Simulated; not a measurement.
## Two structures, one formula

The two ends of one reaction step of C₂H₄ClF, singlet (PBE0-D4/def2-TZVP).

A:

Cl1  (-1.474, -2.048, 1.369)
C2  (-0.032, 0.330, -0.869)
H3  (0.224, -0.480, -1.539)
H4  (-0.950, 0.880, -1.031)
C5  (0.802, 0.648, 0.104)
F6  (0.557, 1.644, 0.952)
H7  (1.742, 0.150, 0.316)
H8  (-0.870, -1.124, 0.699)
(Å)

B:

```csv
atom,x (Å),y (Å),z (Å)
Cl1,-1.8336,-0.9882,0.2212
C2,-0.4231,-0.2317,-0.5529
H3,0.0336,-0.9781,-1.2037
H4,-0.7893,0.5974,-1.1577
C5,0.5849,0.2489,0.4504
F6,0.0890,1.3087,1.1734
H7,1.4819,0.5897,-0.0797
H8,0.8566,-0.5468,1.1491
```

Program: an electronic-structure code. Basis: def2-TZVPP. Cores are frozen in the correlated methods. B3LYP uses VWN-RPA correlation.

Question: Which structure is lower at CCSD(T), and by how much? (An estimate is asked for; the value comes from the calculation.)

Answer: By the calculation: B, by 14.43 kcal/mol (electronic energy, against the other). By their contacts, A is a complex of C₂H₃F (C=CF) + HCl and B is C₂H₄ClF (FCCCl).

All methods give the same order:

```json
{"method": "SPW92", "E(B) − E(A) (kcal/mol)": "-18.63"}
{"method": "PBE-D4", "E(B) − E(A) (kcal/mol)": "-14.40"}
{"method": "BLYP-D4", "E(B) − E(A) (kcal/mol)": "-10.53"}
{"method": "r2SCAN-D4", "E(B) − E(A) (kcal/mol)": "-15.34"}
{"method": "B97M-V", "E(B) − E(A) (kcal/mol)": "-14.18"}
{"method": "PBE0-D4", "E(B) − E(A) (kcal/mol)": "-17.32"}
{"method": "B3LYP-D4", "E(B) − E(A) (kcal/mol)": "-13.23"}
{"method": "r2SCAN0-D4", "E(B) − E(A) (kcal/mol)": "-17.53"}
{"method": "BHLYP-D4", "E(B) − E(A) (kcal/mol)": "-16.28"}
{"method": "CAM-B3LYP-D4", "E(B) − E(A) (kcal/mol)": "-15.15"}
{"method": "wB97X-V", "E(B) − E(A) (kcal/mol)": "-18.01"}
{"method": "wB97M-V", "E(B) − E(A) (kcal/mol)": "-15.64"}
{"method": "B2PLYP", "E(B) − E(A) (kcal/mol)": "-13.90"}
{"method": "PBE-QIDH", "E(B) − E(A) (kcal/mol)": "-18.64"}
{"method": "RPA on PBE", "E(B) − E(A) (kcal/mol)": "-14.92"}
{"method": "HF", "E(B) − E(A) (kcal/mol)": "-14.99"}
{"method": "MP2", "E(B) − E(A) (kcal/mol)": "-15.86"}
{"method": "CCSD", "E(B) − E(A) (kcal/mol)": "-14.99"}
{"method": "CCSD(T)", "E(B) − E(A) (kcal/mol)": "-14.43"}
```

The T1 diagnostic stays at or below 0.011.

For scale, one of the runs: CCSD(T)/def2-TZVPP, 191 basis functions, launched by `dft run in.yaml --threads 2 --pin off --events-out ev --progress --plain --max-ram 4352MiB`. Time: 65 s of wall clock on 2 CPU threads of an Arm Neoverse V2; the host was shared. Peak host memory: 2.2 GiB.
